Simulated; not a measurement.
Stretching the C1–N2 bond in CHN (SMILES C#N) (multiplicity 1 held, fragments rigid). Energies count from the point at 1.146 Å.
Geometry at that point (charge 0, multiplicity 1):
```xyz
3

C      0.000     0.000    -0.497
N      0.000     0.000     0.649
H      0.000     0.000    -1.564
```

R- and RO- levels are restricted; in cc, def2 and unpolarised 6-31G sets they are followed outwards from rest. U- levels take the lowest unrestricted solution at each point, which mixes spins at long bonds. Active spaces are followed from a long bond inwards. Levels need not reach the same state.

Correlated levels freeze the cores.

Programs: an electronic-structure code (Gaussian orbitals).

Q: One of these levels gives 332.35 kcal/mol for the energy at R = 3.668 Å. Which one is it?
A) R-PBE/cc-pVTZ
B) U-PBE/cc-pVTZ
C) R-wB97X-V/cc-pVTZ
D) CASSCF(6,6)/cc-pVTZ

A: A, R-PBE/cc-pVTZ. The others give 255.62 (U-PBE/cc-pVTZ), 383.29 (R-wB97X-V/cc-pVTZ), 215.68 (CASSCF(6,6)/cc-pVTZ)

Doubts at one or more of the structures used: a restricted determinant that unrestricted orbitals would lower (R-PBE/cc-pVTZ, R-wB97X-V/cc-pVTZ); a spin-contaminated determinant (U-PBE/cc-pVTZ).

The program is a first-principles code.
